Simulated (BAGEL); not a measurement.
**C2H5Mg (SMILES [CH2][Mg][CH3]) at UHF/3-21G (density fitting with qzvpp-jkfit)**

What is the energy change on altering one bond length of C2H5Mg at UHF/3-21G (density fitting with qzvpp-jkfit)? 

The results are computed with BAGEL 1.2.2.

2 further runs of the same task are left out: 2 set aside as unsound or not needed. Runs told in other sessions of the task aren't counted.

## (1) The system as given

C2H5Mg: 8 atoms, total charge 0, spin state doublet. As SMILES, `[CH2][Mg][CH3]`. The coordinates come from a PBE0-D4/def2-TZVP relaxation.

Bond lengths: C1–Mg2 2.054 Å, Mg2–C3 2.083 Å, C1–H4 1.093 Å, C1–H5 1.093 Å, C3–H6 1.095 Å, C3–H7 1.095 Å, C3–H8 1.095 Å. Angles: C1–Mg2–C3 180.0°, Mg2–C1–H4 125.5°, Mg2–C1–H5 125.5°, Mg2–C3–H6 111.9°, Mg2–C3–H7 111.9°, Mg2–C3–H8 111.9°, H4–C1–H5 109.0°, H6–C3–H7 107.0°, H6–C3–H8 106.9°, H7–C3–H8 107.0°.

## (2) The energy at UHF/3-21G (density fitting with qzvpp-jkfit)

input.json reads:

```json
{ "bagel": [

{
  "title": "molecule",
  "basis": "3-21g",
  "df_basis": "qzvpp-jkfit",
  "angstrom": true,
  "geometry": [
    { "atom": "C", "xyz": [      -1.307500,       1.238300,      -1.453000 ] },
    { "atom": "Mg", "xyz": [      -0.138800,       0.135400,      -0.173100 ] },
    { "atom": "C", "xyz": [       1.045400,      -0.983100,       1.125700 ] },
    { "atom": "H", "xyz": [      -2.085400,       0.836800,      -2.107700 ] },
    { "atom": "H", "xyz": [      -1.252200,       2.321500,      -1.589200 ] },
    { "atom": "H", "xyz": [       1.387200,      -0.388900,       1.979700 ] },
    { "atom": "H", "xyz": [       1.939800,      -1.373600,       0.629300 ] },
    { "atom": "H", "xyz": [       0.503800,      -1.843600,       1.532500 ] }
  ]
},

{
  "title": "uhf",
  "nopen": 1
},

{
  "title": "print",
  "file": "orbitals.molden",
  "orbitals": true
}

]}
```

On the command line:

```bash
BAGEL_NUM_THREADS=1 BAGEL input.json > input.out
```

The log of the run:

```text
* using 1 threads per process

  ===============================================================
  ===============================================================

  *** Geometry ***

  { "atom" : "C", "xyz" : [     -2.470817,      2.340048,     -2.745772 ] },
  { "atom" : "Mg", "xyz" : [     -0.262294,      0.255869,     -0.327112 ] },
  { "atom" : "C", "xyz" : [      1.975520,     -1.857790,      2.127265 ] },
  { "atom" : "H", "xyz" : [     -3.940835,      1.581323,     -3.982976 ] },
  { "atom" : "H", "xyz" : [     -2.366315,      4.386999,     -3.003153 ] },
  { "atom" : "H", "xyz" : [      2.621428,     -0.734914,      3.741091 ] },
  { "atom" : "H", "xyz" : [      3.665691,     -2.595728,      1.189205 ] },
  { "atom" : "H", "xyz" : [      0.952044,     -3.483899,      2.896005 ] },

  Number of auxiliary basis functions:      352

  Since a DF basis is specified, we compute 2- and 3-index integrals:
    o Being stored without compression. Storage requirement is 0.005 GB

  Number of basis functions:       41
  Number of electrons      :       29

    * METHOD: MOLECULE                             0.08

  *** Open-shell HF ***

  === Nuclear Repulsion ===
    72.6559781582

      * DIIS with orbital gradients will be used.

  === UHF iteration (3-21g) ===
      0       -276.55428510          0.04444911           0.02
      1       -276.61279226          0.01499235           0.02
      2       -276.62073793          0.00741163           0.02
      3       -276.62248035          0.00079720           0.02
      4       -276.62266407          0.00017882           0.02
      5       -276.62270174          0.00008783           0.02
      6       -276.62273073          0.00004394           0.02
      7       -276.62274126          0.00002251           0.02
      8       -276.62274402          0.00000359           0.02
      9       -276.62274410          0.00000105           0.02
     10       -276.62274412          0.00000038           0.02
     11       -276.62274414          0.00000025           0.02
     12       -276.62274414          0.00000014           0.02
     13       -276.62274415          0.00000007           0.02
     14       -276.62274415          0.00000005           0.02
     15       -276.62274415          0.00000002           0.02
     16       -276.62274415          0.00000001           0.02
    * SCF iteration converged.

    * S^2 (UHF) is 0.7619

    * Permanent dipole moment:
           (    0.018360,    -0.017930,     0.021180) a.u.

    * METHOD: UHF                                  0.45

    * METHOD: PRINT                                0.00

  ===============================================================
```

Run time: 0.69 s. Hardware: 1 thread of Arm Neoverse V1, shared host; peak memory 0.083 GiB.

## (3) The distorted shape

hf.json reads:

```json
{ "bagel": [

{
  "title": "molecule",
  "basis": "3-21g",
  "df_basis": "qzvpp-jkfit",
  "angstrom": true,
  "geometry": [
    { "atom": "C", "xyz": [   -1.145045,    1.496411,   -1.575022 ] },
    { "atom": "Mg", "xyz": [    0.023655,    0.393511,   -0.295122 ] },
    { "atom": "C", "xyz": [    1.207855,   -0.724989,    1.003678 ] },
    { "atom": "H", "xyz": [   -1.922945,    1.094911,   -2.229722 ] },
    { "atom": "H", "xyz": [   -1.089745,    2.579611,   -1.711222 ] },
    { "atom": "H", "xyz": [    1.549655,   -0.130789,    1.857678 ] },
    { "atom": "H", "xyz": [    2.102255,   -1.115489,    0.507278 ] },
    { "atom": "H", "xyz": [    0.503800,   -1.843600,    1.532500 ] }
  ]
},
{
  "title": "uhf",
  "nopen": 1
},
{
  "title": "print",
  "file": "orbitals.molden",
  "orbitals": true
}

]}
```

On the command line:

```bash
BAGEL_NUM_THREADS=1 BAGEL hf.json > hf.out
```

The log of the run:

```text
* using 1 threads per process

  ===============================================================
  ===============================================================

  *** Geometry ***

  { "atom" : "C", "xyz" : [     -2.163821,      2.827807,     -2.976360 ] },
  { "atom" : "Mg", "xyz" : [      0.044701,      0.743628,     -0.557700 ] },
  { "atom" : "C", "xyz" : [      2.282515,     -1.370031,      1.896677 ] },
  { "atom" : "H", "xyz" : [     -3.633839,      2.069082,     -4.213564 ] },
  { "atom" : "H", "xyz" : [     -2.059320,      4.874758,     -3.233741 ] },
  { "atom" : "H", "xyz" : [      2.928424,     -0.247155,      3.510503 ] },
  { "atom" : "H", "xyz" : [      3.972686,     -2.107969,      0.958616 ] },
  { "atom" : "H", "xyz" : [      0.952044,     -3.483899,      2.896005 ] },

  Number of auxiliary basis functions:      352

  Since a DF basis is specified, we compute 2- and 3-index integrals:
    o Being stored without compression. Storage requirement is 0.005 GB

  Number of basis functions:       41
  Number of electrons      :       29

    * METHOD: MOLECULE                             0.09

  *** Open-shell HF ***

  === Nuclear Repulsion ===
    71.6807262893

      * DIIS with orbital gradients will be used.

  === UHF iteration (3-21g) ===
      0       -276.51823502          0.04231609           0.02
      1       -276.57315758          0.01472489           0.02
      2       -276.58103152          0.00786497           0.02
      3       -276.58298280          0.00101142           0.02
      4       -276.58321283          0.00027672           0.02
      5       -276.58325555          0.00011364           0.02
      6       -276.58328657          0.00004597           0.02
      7       -276.58329493          0.00002582           0.02
      8       -276.58329841          0.00000610           0.02
      9       -276.58329861          0.00000165           0.02
     10       -276.58329863          0.00000062           0.02
     11       -276.58329864          0.00000027           0.02
     12       -276.58329865          0.00000016           0.02
     13       -276.58329866          0.00000009           0.02
     14       -276.58329866          0.00000004           0.02
     15       -276.58329866          0.00000002           0.02
     16       -276.58329866          0.00000001           0.02
    * SCF iteration converged.

    * S^2 (UHF) is 0.7620

    * Permanent dipole moment:
           (   -0.067846,    -0.184100,     0.106389) a.u.

    * METHOD: UHF                                  0.46

    * METHOD: PRINT                                0.00

  ===============================================================
```

It took 0.7 s on 1 thread of Arm Neoverse V1, shared host; peak memory 0.083 GiB.

## (4) What came out

Level: UHF/3-21G (density fitting with qzvpp-jkfit).

| quantity | value |
| --- | --- |
| first shape: total energy | -276.62274 Eh |
| first shape: dipole moment | 0.08 D |
| first shape: ⟨S²⟩ | 0.762 |
| distorted shape: total energy | -276.58330 Eh |
| distorted shape: dipole moment | 0.57 D |
| distorted shape: ⟨S²⟩ | 0.762 |
| energy change with the C3–H8 bond stretched from 1.095 to 1.424 Å | 1.073 eV |

**Reading.** With the C3–H8 bond stretched from 1.095 to 1.424 Å the energy rises by 1.07 eV (104 kJ/mol). The first shape isn't relaxed at this level, so the change isn't measured from a minimum.
